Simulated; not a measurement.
Program: an electronic-structure code.

Input file:

```yaml
crystal:
  periodic: [false, false, false]
  atoms:
    - { symbol: C, position_ang: [-0.019751, -1.618133, 1.051456] }
    - { symbol: C, position_ang: [0.348441, -0.54403, 0.052411] }
    - { symbol: O, position_ang: [-0.611866, 0.518903, 0.175391] }
    - { symbol: C, position_ang: [-0.44277, 1.561142, -0.617676] }
    - { symbol: "N", position_ang: [0.473103, 1.711914, -1.465751] }
    - { symbol: F, position_ang: [-1.416585, 2.444182, -0.370099] }
    - { symbol: H, position_ang: [0.697768, -2.450418, 0.985295] }
    - { symbol: H, position_ang: [-1.027863, -2.012795, 0.852504] }
    - { symbol: H, position_ang: [0.000376, -1.223789, 2.078955] }
    - { symbol: H, position_ang: [1.354499, -0.131728, 0.231607] }
    - { symbol: H, position_ang: [0.332736, -0.913807, -0.985628] }
    - { symbol: H, position_ang: [0.388812, 2.60336, -1.954466] }
basis:
  gaussian: { orbitals: def2-SVP }
hamiltonian:
  xc: b3lyp
  dispersion: d4
neb:
  order_check: false
  images: 7
  f_tol: 0.03
  max_iterations: 8
  initial_path: idpp
  spring: 0.1
  final_atoms:
    - { symbol: C, position_ang: [-0.019751, -1.618133, 1.051456] }
    - { symbol: C, position_ang: [0.348441, -0.54403, 0.052411] }
    - { symbol: O, position_ang: [-0.611866, 0.518903, 0.175391] }
    - { symbol: C, position_ang: [-0.44277, 1.561142, -0.617676] }
    - { symbol: "N", position_ang: [0.473103, 1.711914, -1.465751] }
    - { symbol: F, position_ang: [-1.416585, 2.444182, -0.370099] }
    - { symbol: H, position_ang: [0.697768, -2.450418, 0.985295] }
    - { symbol: H, position_ang: [-1.027863, -2.012795, 0.852504] }
    - { symbol: H, position_ang: [0.000376, -1.223789, 2.078955] }
    - { symbol: H, position_ang: [1.354499, -0.131728, 0.231607] }
    - { symbol: H, position_ang: [0.332736, -0.913807, -0.985628] }
    - { symbol: H, position_ang: [0.388812, 2.60336, -1.954466] }
```

Run as:

```bash
$ dft run input.yaml --threads 2 --pin off --max-ram 3072MiB --backend cpu --events-out ev --progress --plain --runs-dir out
```

Task: Does this input run?

Result: The input was rejected before any iteration.

```
Error: invalid value for `neb.final_atoms`: is identical to crystal.atoms — the two endpoints must differ for a path to exist
```

The B3LYP-D4/def2-SVP path search behind this (12 atoms in its input) lasted 0.03 s of wall time on 2 threads of Arm Neoverse V1. The host was shared with other jobs. The program was a development build.
